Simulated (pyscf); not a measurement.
Four-centre exchange: H₃Si–I + water (H₂O) → HI + silanol (HO–SiH₃)

Gas phase, singlet surface, charge 0. Bonds broken: I1–Si2, O6–H7. Bonds formed: I1–H7, Si2–O6. PySCF, gas phase, ωB97X-D3(BJ)/def2-SVP geometries. MP2 and CC: frozen core, UHF for open shells. ΔMP2 is the change of the MP2 total energy from the triple- to the quadruple-zeta basis.

Transition state (Å):

```xyz
8

I     -3.0560     1.2938    -0.3679
Si    -0.4901     0.7388    -1.1711
H     -0.1959     2.1857    -1.0314
H     -1.0045     0.2349    -2.4639
H      0.9028     0.1459    -1.1081
O     -0.7520    -0.4163     0.3688
H     -1.5809    -0.1991     0.8602
H      0.0038    -0.6628     0.9261
```

One imaginary mode, 44i cm⁻¹; descent along it reached the two sides named.

```
bond    change  reactant side (Å)  saddle  product side
------  ------  -----------------  ------  ------------
I1–Si2  breaks              2.449     2.7           4.4
O6–H7   breaks              0.966   0.988         1.978
I1–H7    forms                3.2   2.432         1.623
Si2–O6   forms                3.0   1.943         1.684
```

Electronic energies relative to the separated reactants (kcal/mol):

```
level                             barrier  reaction energy  reverse barrier
--------------------------------  -------  ---------------  ---------------
ωB97X-D3(BJ)/def2-TZVP               16.5             +3.2             13.3
PBE/def2-TZVP                        14.0             +0.4             13.6
r²SCAN/def2-TZVP                     14.0             -1.0             15.0
B3LYP-D3(BJ)/def2-TZVP               14.9             -1.6             16.5
PBE0-D3(BJ)/def2-TZVP                13.9             +1.3             12.6
M06-2X/def2-TZVP                     13.5             -0.9             14.5
ωB97M-D3(BJ)/def2-TZVP               14.8             -1.9             16.7
HF/def2-TZVP                         24.9             -3.6             28.5
MP2/def2-QZVPP                       16.6             +1.6             15.1
CCSD/def2-TZVPP                      19.5             -1.7             21.1
CCSD(T)/def2-TZVPP                   18.1             -1.3             19.4
CCSD(T)/def2-TZVPP + ΔMP2(QZVPP)     17.9             +0.1             17.8
```

With CCSD(T)/def2-TZVPP + ΔMP2(QZVPP) energies and thermal terms (ideal gas, 1 atm, RRHO with modes under 100 cm⁻¹ raised to 100, one conformer, R ln 2 for rigid chiral ones), in kcal/mol:

```tsv
T (K)	ΔH‡	ΔG‡	ΔH	ΔG
298	18.8	28.5	-2.0	-2.3
600	18.8	38.4	-1.8	-2.7
900	19.2	48.2	-1.4	-3.2
1200	19.8	57.7	-0.8	-3.9
```

One saddle was located; it need not be the lowest between these sides. The CCSD(T) − MP2 part came from the unnamed code, without density fitting, on the same reference. The frozen core leaves the outer d or s,p core shells of the metals and heavy elements correlated in the MP2 and CC values, and def2-TZVPP describes them poorly, which can shift differences by a few kcal/mol. Elements past Kr carry the def2 core potentials, without spin-orbit coupling.
